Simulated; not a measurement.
# CH4AlN: ladder of basis sets, by script

How does the energy of CH4AlN converge with the basis? Aim: a ladder of basis sets, for CH4AlN, run from a script. SMILES: [CH2]1[NH][AlH]1.

Program: the Python package of the program. The levels of theory stand in the script. These are calculated values, not measurements.

### 1 The system

Bond lengths: C1–N2 1.469 Å, C1–Al3 1.813 Å, N2–Al3 1.914 Å, C1–H4 1.055 Å, C1–H5 1.160 Å, N2–H6 1.064 Å, Al3–H7 1.654 Å. Angles: C1–N2–Al3 63.2°, C1–N2–H6 110.0°, Al3–N2–H6 105.5°, N2–C1–Al3 70.4°, N2–C1–H4 112.6°, N2–C1–H5 111.3°, Al3–C1–H4 118.9°, Al3–C1–H5 120.0°, H4–C1–H5 114.7°, C1–Al3–N2 46.3°, C1–Al3–H7 159.1°, N2–Al3–H7 154.2°.

No structure file is read: the coordinates are typed or built in the script.

### 2 The script

basis_ch4aln.py reads:

```python
"""Basis-set convergence for CH4AlN."""

import dft as az

GEOMETRY = """
C    -0.59170   -0.07190   -0.53040
N    -0.58730    0.33180    0.88180
Al    0.97200   -0.57230    0.23930
H    -1.31620   -0.81020   -0.73920
H    -0.62290    0.85080   -1.23230
H    -0.30810    1.35520    0.96770
H     2.51550   -1.15140    0.36740
"""


def main() -> None:
    geometry = az.Crystal.molecule()
    for line in GEOMETRY.strip().splitlines():
        symbol, *xyz = line.split()
        geometry = geometry.atom(symbol, [float(v) for v in xyz])

    base = (
        geometry.calculation()
        .functional("PBE0", dispersion="d3bj")
    )

    energies = {}
    for basis in ["cc-pVDZ", "cc-pVTZ"]:
        report = base.basis(gaussian=basis).run(threads=1, pin="off").report
        size = report["n_frozen"] + report["n_occupied"][0] + report["n_virtual"][0]
        energies[basis] = (report["reference_energy_ev"] / 27.211386246, report["free_energy_ev"] / 27.211386246)
        print(f"{basis:14s} {size:4d} orbitals  reference {energies[basis][0]:14.6f} Ha  total {energies[basis][1]:14.6f} Ha")

    last = energies["cc-pVTZ"][1]
    for basis, (_, total) in energies.items():
        print(f"{basis:14s} lies {27.211386 * (total - last):9.4f} eV above cc-pVTZ")


if __name__ == "__main__":
    main()
```

### 3 The run

Started as:

```console
$ python basis_ch4aln.py
```

What it wrote:

```text
cc-pVDZ          66 orbitals  reference    -337.376489 Ha  total    -337.379715 Ha
cc-pVTZ         150 orbitals  reference    -337.422676 Ha  total    -337.425903 Ha
cc-pVDZ        lies    1.2568 eV above cc-pVTZ
cc-pVTZ        lies    0.0000 eV above cc-pVTZ
```

Wall time 3.9 s (1 thread of Arm Neoverse V2, shared host); peak memory 0.3 GiB.

### 4 What each run gave

From the records of these 2 runs:

| run | basis | energy (eV) | SCF cycles | CPU time (s) |
| --- | --- | --- | --- | --- |
| 1 | cc-pVDZ | -9180.5697 | 16 | 1.1 |
| 2 | cc-pVTZ | -9181.8266 | 17 | 2.5 |

### 5 What came out

```
     quantity  value
runs compared      2
```

**Reading.** Against cc-pVDZ: cc-pVTZ -46.2 mHa. The last step alone is -46.19 mHa. From the first set to the last the time grows from 1.1 to 2.5 s. The drop along the ladder measures the basis error, and is no property of the molecule. The geometry is a force-field or estimated start, not a minimum of this method, and the last set is no limit. Much of the fall in a total is atomic energy, which cancels in bond and reaction energies. Total less reference energy is the dispersion correction. For Al to Cl the sets with a tight d function, cc-pV(X+d)Z, are usual.
